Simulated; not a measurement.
System: α-phase Ga. Method: Hartree–Fock (PAW).

The run printed, among other lines:

```
WARN output.stress: scf.exx.energy_threshold = 1e-6 eV is looser than the 4e-8 eV advised for a stress under a hybrid functional (1e-8 eV for each atom of the …
Crystal: 4 atoms, lattice volume = 83.670 Å³
Basis set: ecut = 460 eV, 1883 PW (Γ), exchange–correlation on 64×64×72 points (8 copies of the dense FFT grid, shifted against one another)
Bands: 32, of which v1, the nominal top of the filled ones, is band 26 counted from 1 (25 counted from 0)
Symmetry: 8 space group operations
Space group: Cmce (ITA 64), of the structure as read, at distance tolerance 4.4e-5 Å
k-points: 84 of 384
Functional: x = pbe(κ = 0.804, μ = 0.2195149727645171), c = none, warm-up for x = 0 pbe(κ = 0.804, μ = 0.2195149727645171) + 1 exact, c = none
SCF iter   1: F=—  HF=-14968.403551 eV  |F-HF|=—  |Δ(HF+E_count)|=         —  Δρ=1.00e-2  dr2=3.27e-2
SCF iter   2: F=—  HF=-14968.385557 eV  |F-HF|=—  |Δ(HF+E_count)|=   1.80e-2  Δρ=3.00e-3  dr2=8.45e-3
  ...
SCF 1 converged in 11 iterations: F = -14968.383894 eV  dr2 = 6.22e-11
Crystal: 4 atoms, lattice volume = 83.670 Å³
Initial density: handed on by an earlier stage of this run
Functional: x = 0 pbe(κ = 0.804, μ = 0.2195149727645171) + 1 exact, c = none
  ...
Crystal: 4 atoms, lattice volume = 83.670 Å³
SCF 5 converged in 8 iterations: F = -14977.281647 eV  dr2 = 4.12e-11
Crystal: 4 atoms, lattice volume = 83.670 Å³
SCF 6 converged in 7 iterations: F = -14977.299817 eV  dr2 = 2.70e-11
Crystal: 4 atoms, lattice volume = 83.670 Å³
SCF 7 converged in 8 iterations: F = -14977.332409 eV  dr2 = 5.75e-11
Crystal: 4 atoms, lattice volume = 83.670 Å³
SCF 8 converged in 8 iterations: F = -14977.347031 eV  dr2 = 1.55e-11
Crystal: 4 atoms, lattice volume = 83.670 Å³
SCF 9 converged in 7 iterations: F = -14977.351804 eV  dr2 = 7.79e-12
Crystal: 4 atoms, lattice volume = 83.670 Å³
Crystal: 4 atoms, lattice volume = 83.670 Å³
Crystal: 4 atoms, lattice volume = 83.670 Å³
SCF iter   3: F=—  HF=-14977.356679 eV  |F-HF|=—  |Δ(HF+E_count)|=  5.48e-10  Δρ=3.30e-7  dr2=2.80e-10
SCF iter   4: F=-14977.356679 eV  HF=-14977.356679 eV  |F-HF|=7.28e-12  |Δ(HF+E_count)|=  1.09e-10  Δρ=9.12e-8  dr2=2.43e-11
SCF 12 converged in 4 iterations: F = -14977.356679 eV  dr2 = 2.43e-11
Free energy (F): -14977.356679 eV
Internal energy: -14977.356679 eV  (E = F + TS)
E sigma→0 (E₀):  -14977.356679 eV
Fermi energy:    9.918572 eV
--- Forces (eV/Å), atoms counted from 1 ---
  atom   1  Ga    -0.00000000     0.00028518     0.00358265
  atom   2  Ga    -0.00000000    -0.00028518     0.00358265
  atom   3  Ga    -0.00000000     0.00028518    -0.00358265
  atom   4  Ga    -0.00000000    -0.00028518    -0.00358265
--- Stress (GPa, compression-positive) ---
        0.039906       0.000000      -0.000000
        0.000000       0.009814       0.000000
       -0.000000       0.000000      -0.014311
  P = ⅓ Tr σ = 0.0118 GPa (0.118 kbar)
```

Problem. Write an input file that could have produced this run (the log leaves some choices open).

Solution. One answer among several that fit: 
Input:
```yaml
crystal:
  lattice:
    - [2.2582800328, -3.8989911661, 0.0]
    - [2.2582800328, 3.8989911661, 0.0]
    - [0.0, 0.0, 4.7512621131]
  atoms:
    - { symbol: Ga, position: [0.1553799142, 0.8446200858, 0.9213911351] }
    - { symbol: Ga, position: [0.3446200858, 0.6553799142, 0.4213911351] }
    - { symbol: Ga, position: [0.6553799142, 0.3446200858, 0.5786088649] }
    - { symbol: Ga, position: [0.8446200858, 0.1553799142, 0.0786088649] }
basis:
  ecutwfc: 460
  ecutrho_ratio: 4
  xc_grid: 2
kpoints:
  mp_grid: { grid: [8, 8, 6] }
hamiltonian:
  xc: hf
  dispersion: none
  pseudopotentials: { kind: paw }
scf:
  occupations: { method: fermi_dirac, width: 0.05 }
  convergence: { dr2_threshold: 0.0000000004 }
output:
  forces: true
  stress: true
  eigenvalues: true
```

The PAW data were made under PBE.

Computing time: roughly 7 core-minutes.
